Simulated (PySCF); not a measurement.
# triplet HOF at 4 levels

Aim: a comparison of 4 runs (U-revPBE/aug-cc-pVTZ, UBHLYP/aug-cc-pVTZ, UBLYP/aug-cc-pVTZ, UPBE/aug-cc-pVTZ) of triplet HOF. Input form: a Python script.

The results are computed with PySCF 2.14.0.

1 further run of the same task is left out (set aside as unsound or not needed).

## (1) The structure to begin with

The species is HOF (3 atoms), meant as a triplet with charge 0. SMILES of the parent species: `OF`. The coordinates come from a PBE0-D4/def2-TZVP relaxation. That shape belongs to the parent species and isn't relaxed for this state.

Bond lengths: O1–F2 1.406 Å, O1–H3 0.969 Å. Angles: F2–O1–H3 99.1°.

## (2) A single-point energy at U-revPBE/aug-cc-pVTZ (run 1)

The input, job.py:

```python
from pyscf import gto, dft

system = gto.M(
    atom=[
    ('O', (0.430590, -0.210340, 0.216330)),
    ('F', (-0.221910, 1.014620, -0.010980)),
    ('H', (-0.208690, -0.804280, -0.205350)),
],
    basis='aug-cc-pvtz',
    max_memory=1860,
    verbose=4,
    spin=2,
)

mf = dft.UKS(system)
mf.xc = 'revpbe'
mf.conv_tol = 1e-10
mf.grids.level = 5
mf.kernel()
if not mf.converged:
    mf = mf.newton().run(mf.mo_coeff, mf.mo_occ)

etot = mf.e_tot
print('E(%s) = %.9f' % ('REVPBE', etot))
```

The run is started by

```sh
$ OMP_NUM_THREADS=1 python job.py
```

The program printed:

```text
PySCF version 2.14.0

[... 60 lines left out ...]
[... the frontier-level lines of each cycle are left out ...]
[... 11 lines left out ...]
[... 11 lines left out ...]
[... 11 lines left out ...]
[... 11 lines left out ...]
[... 1 line left out ...]
cycle= 10 E= -175.428159953551  delta_E= -5.44e-10  |g|= 7.78e-06  |ddm|= 4.43e-05


cycle= 11 E= -175.42815995358  delta_E= -2.91e-11  |g|= 1.55e-06  |ddm|= 7.81e-06


Extra cycle  E= -175.428159953577  delta_E= 3.69e-12  |g|= 3.76e-06  |ddm|= 4.38e-06
converged SCF energy = -175.428159953577  <S^2> = 2.0051838  2S+1 = 3.0034539
E(REVPBE) = -175.428159954
```

Run time: 20 s. Hardware: 1 thread of Arm Neoverse V2, shared host; peak memory 0.6 GiB.

## (3) A single-point energy at UBHLYP/aug-cc-pVTZ (run 2)

The input, input.py:

```python
from pyscf import gto, dft

molecule = gto.M(
    atom='''
O      0.813697    -0.397485     0.408804
F     -0.419349     1.917354    -0.020749
H     -0.394367    -1.519869    -0.388055
''',
    spin=2,
    unit='bohr',
    basis='aug-cc-pvtz',
    max_memory=1860,
    charge=0,
    verbose=3,
)

mf = dft.UKS(molecule, xc='bhandhlyp')
mf.conv_tol = 1e-10
mf.grids.level = 5
mf.kernel()
if not mf.converged:
    mf = mf.newton().run(mf.mo_coeff, mf.mo_occ)

energy = mf.e_tot
print('E = %.10f Eh' % energy)
```

The run is started by

```sh
$ OMP_NUM_THREADS=1 python input.py
```

The program printed:

```text
WARN: HOMO -0.136112282698013 >= LUMO -0.37985444414876

converged SCF energy = -175.392165149425  <S^2> = 2.0161798  2S+1 = 3.0107672
E = -175.3921651494 Eh
```

It took 22 s on 1 thread of Arm Neoverse V2, shared host; peak memory 0.6 GiB.

Run 3 isn't shown in full; the table further down has it.

## (4) The energy at UPBE/aug-cc-pVTZ (run 4)

The input, run.py:

```python
from pyscf import gto, dft

molecule = gto.M(
    atom='''
O      0.430590    -0.210340     0.216330
F     -0.221910     1.014620    -0.010980
H     -0.208690    -0.804280    -0.205350
''',
    verbose=3,
    max_memory=1860,
    basis='aug-cc-pvtz',
    spin=2,
)

myscf = dft.UKS(molecule, xc='pbe')
myscf.conv_tol = 1e-10
myscf.grids.level = 5
myscf.kernel()
if not myscf.converged:
    myscf = myscf.newton().run(myscf.mo_coeff, myscf.mo_occ)

energy = myscf.e_tot
print('Final energy', energy)
```

The run is started by

```sh
$ OMP_NUM_THREADS=1 python run.py
```

The program printed:

```text
WARN: HOMO -0.133854811522877 >= LUMO -0.329734402682465

WARN: HOMO -0.0610060434036299 >= LUMO -0.172691447646534

WARN: HOMO -0.145025448423716 >= LUMO -0.254594335812618

WARN: HOMO -0.144478870299046 >= LUMO -0.257869682407879

WARN: HOMO -0.129550390181276 >= LUMO -0.240564079702848

WARN: HOMO -0.128827128769817 >= LUMO -0.238047417327072

WARN: HOMO -0.129171034427507 >= LUMO -0.238215571364128

WARN: HOMO -0.129245645934189 >= LUMO -0.238280372115989

WARN: HOMO -0.129223652456981 >= LUMO -0.23824896947697

WARN: HOMO -0.129217762890253 >= LUMO -0.238242578413406

WARN: HOMO -0.129217792783688 >= LUMO -0.238242584017335

WARN: HOMO -0.1292185259558 >= LUMO -0.238243374580593

converged SCF energy = -175.312438834334  <S^2> = 2.0047568  2S+1 = 3.0031695
Final energy -175.31243883433365
```

Wall time 25 s (1 thread of Arm Neoverse V2, shared host); peak memory 0.6 GiB.

## (5) All runs side by side

```
run                 level  energy (Eh)  dipole moment (D)  HOMO energy (eV)   ⟨S²⟩  wall time
  1  U-revPBE/aug-cc-pVTZ  -175.428160               1.80             -3.46  2.005       20 s
  2    UBHLYP/aug-cc-pVTZ  -175.392165               2.35             -7.65  2.016       22 s
  3     UBLYP/aug-cc-pVTZ  -175.469619               1.82             -3.52  2.005       23 s
  4      UPBE/aug-cc-pVTZ  -175.312439               1.82             -3.52  2.005       25 s
```

## (6) Summary of results

```
                                 quantity          value
                      run 4: total energy  -175.31244 Eh
                     run 4: dipole moment         1.82 D
run 4: HOMO energy (highest over α and β)       -3.52 eV
                              run 4: ⟨S²⟩          2.005
```

In words: The dipole moment (its size) runs from 1.80 D (U-revPBE/aug-cc-pVTZ) to 2.35 D (UBHLYP/aug-cc-pVTZ). Totals of different functionals can't be ranked against each other. All runs together took 90 s, the longest 25 s.
